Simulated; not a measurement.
## Smallest direct gap on the k points sampled of trigonal Se at several levels of theory

No measured value is used here.

| level (code) | value (eV) | cell (Å³/atom) |
|---|---|---|
| LDA+SOC | 1.00 | 27.26 |
| RPBE | 1.31 | 27.26 |
| PBE-D4 | 0.52 | 24.40 |
| PBEsol-D3(BJ) | 0.20 | 22.38 |
| r²SCAN+SOC | 1.39 | 27.26 |
| r²SCANh | 2.34 | 29.96 |
| G0W0@PBEsol | 1.93 | 27.10 |

At these levels the smallest gap is indirect and lower: LDA+SOC 0.90, RPBE 1.07, PBE-D4 0.46, r²SCAN+SOC 1.25, r²SCANh 2.02, G0W0@PBEsol 1.66 eV. Computed values are for a static lattice. Levels without +SOC have no spin–orbit coupling; where heavier elements are present it shifts gaps, mostly down, and can invert bands.  r²SCANh: the cell comes from a level without a dispersion term, which matters for the spacing of layers, chains or molecules. G0W0@PBEsol: the correction to the complete basis was taken at k points off the band edges. Values are at the measured cell; PBE-D4 at the level's own relaxed cell; PBEsol-D3(BJ) at the level's own relaxed cell; r²SCANh at the level's own equilibrium cell. Cutoffs and k meshes differ between the levels. The program's density-functional and Hartree–Fock values are scalar-relativistic unless marked +SOC, with PAW data made under PBE.

The program is a first-principles code.
